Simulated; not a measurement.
Input file:

```yaml
crystal:
  periodic: [false, false, false]
  atoms:
    - {symbol: Ge, position_ang: [0.000000, 0.014339, 0.274342]}
    - {symbol: C, position_ang: [0.000000, -0.148650, -1.681807]}
    - {symbol: H, position_ang: [0.000002, 1.406130, 0.943111]}
    - {symbol: H, position_ang: [1.247538, -0.768698, 0.724686]}
    - {symbol: H, position_ang: [-1.247540, -0.768695, 0.724686]}
    - {symbol: H, position_ang: [0.000001, 0.869212, -2.123146]}
basis:
  gaussian: {orbitals: cc-pVDZ}
total_charge: 1
magnetization: {spin_polarized: false, initial_magnetization: 1}
correlation: {method: full_ci, electrons: valence}
accuracy: high
scf: {lower_state_search: full}
```

```sh
$ dft run in.yaml --threads 1 --pin off --events-out ev --progress --plain --max-ram 2393MiB
```

(1) One thing in this input was set wrong on purpose, beside settings that are merely unusual. What is the gravest fault, and what does the program do?

Answers

(1) A method name that the input doesn't accept. How the run ends: refused.
```
Error: YAML parse error: error: line 14 column 23: unknown variant `full_ci`, expected one of mp2, rpa, ccsd, ccsd_t, bccd, bccd_t, ccsdt, ccsdt_q, ccsdt_q_b, ccsdtq, fci, sc_nevpt2, fic_nevpt4_sd, fic_mrcisd_q, fic_mrcisd_q_relaxed
  --> <input>:14:23
   |
12 | total_charge: 1
13 | magnetization: {spin_polarized: false, initial_magnetization: 1}
14 | correlation: {method: full_ci, electrons: valence}
   |                       ^ unknown variant `full_ci`, expected one of mp2, rpa, ccsd, ccsd_t, bccd, bccd_t, ccsdt, ccsdt_q, ccsdt_q_b, ccsdtq, fci, sc_nevpt2, fic_nevpt4_sd, fic_mrcisd_q, fic_mrcisd_q_relaxed
15 | accuracy: high
16 | scf: {lower_state_search: full}
   |
```

Run time: the CCSD(T)/cc-pVDZ run behind this (6 atoms in its input) lasted 0.03 s of wall time on one thread of Arm Neoverse V2. The host was shared, and the program was a development build.
